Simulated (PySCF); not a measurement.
Geometries of 3 isomers of C5H9N, from PBE0-D3(BJ)/def2-SVP geometry optimisation, gas phase in PySCF. One conformer each, no zero-point energy, no frequencies.

Problem. Which is lowest in electronic energy at this level?
A.
```xyz
15
angstrom
C      2.998   -0.075   -0.184
C      1.861   -0.492   -0.160
C      0.478   -0.950   -0.122
C     -0.527    0.189    0.093
C     -1.941   -0.360    0.196
N     -0.439    1.105   -1.027
H      4.012    0.279   -0.208
H      0.365   -1.698    0.680
H      0.235   -1.453   -1.074
H     -0.269    0.661    1.067
H     -2.212   -0.888   -0.731
H     -2.042   -1.052    1.045
H     -2.666    0.456    0.341
H      0.516    1.448   -1.120
H     -1.028    1.919   -0.865
```
B.
```xyz
15
angstrom
C     -1.907    0.267    0.504
C     -0.639   -0.187   -0.202
C      0.111    0.905   -0.930
N      1.375    0.899   -0.826
C      1.760   -0.227    0.017
C      0.478   -0.722    0.706
H     -2.628    0.703   -0.205
H     -1.680    1.029    1.267
H     -2.405   -0.576    1.008
H     -0.913   -0.951   -0.957
H     -0.399    1.658   -1.550
H      2.549    0.079    0.721
H      2.211   -1.000   -0.633
H      0.446   -1.812    0.844
H      0.386   -0.260    1.704
```
C.
```xyz
15
angstrom
C      1.399   -2.566   -0.954
C      0.681   -1.767   -0.397
C     -0.175   -0.805    0.294
N     -0.479    0.370   -0.493
C      0.692    1.137   -0.836
C     -1.501    1.171    0.126
H      2.031   -3.279   -1.450
H      0.302   -0.550    1.271
H     -1.125   -1.308    0.546
H      0.417    1.951   -1.524
H      1.427    0.496   -1.344
H      1.191    1.594    0.050
H     -1.194    1.599    1.109
H     -1.769    2.010   -0.533
H     -2.409    0.570    0.291
```

Solution. B. That is `C[C@@H]1CCN=C1`, 39.0 kcal/mol below the next.

```json
{"SMILES": "C[C@H]1C=NCC1", "atoms numbered as above": "[CH3:1][C@H:2]1[CH:3]=[N:4][CH2:5][CH2:6]1", "E (Eh)": "-250.21459", "relative (kcal/mol)": "0.0", "relative (kJ/mol)": "0.0", "dipole (D)": "2.18"}
{"SMILES": "C#CC[C@H](C)N", "atoms numbered as above": "[CH:1]#[C:2][CH2:3][C@H:4]([CH3:5])[NH2:6]", "E (Eh)": "-250.15245", "relative (kcal/mol)": "39.0", "relative (kJ/mol)": "163.1", "dipole (D)": "1.19"}
{"SMILES": "C#CCN(C)C", "atoms numbered as above": "[CH:1]#[C:2][CH2:3][N:4]([CH3:5])[CH3:6]", "E (Eh)": "-250.12975", "relative (kcal/mol)": "53.2", "relative (kJ/mol)": "222.8", "dipole (D)": "0.83"}
```

As drawn, the lowest has a C=N bond, which the highest lacks; the highest has a C≡C bond, which the lowest lacks.

Cost: 3 timed runs behind this (PBE0-D3(BJ)/def2-SVP geometry optimisation; inputs of 15 atoms) took 22 s to 2.5 min of wall time each, on one thread of AMD EPYC 9R14 (where recorded). Some hosts were shared with other jobs, which can slow a run.
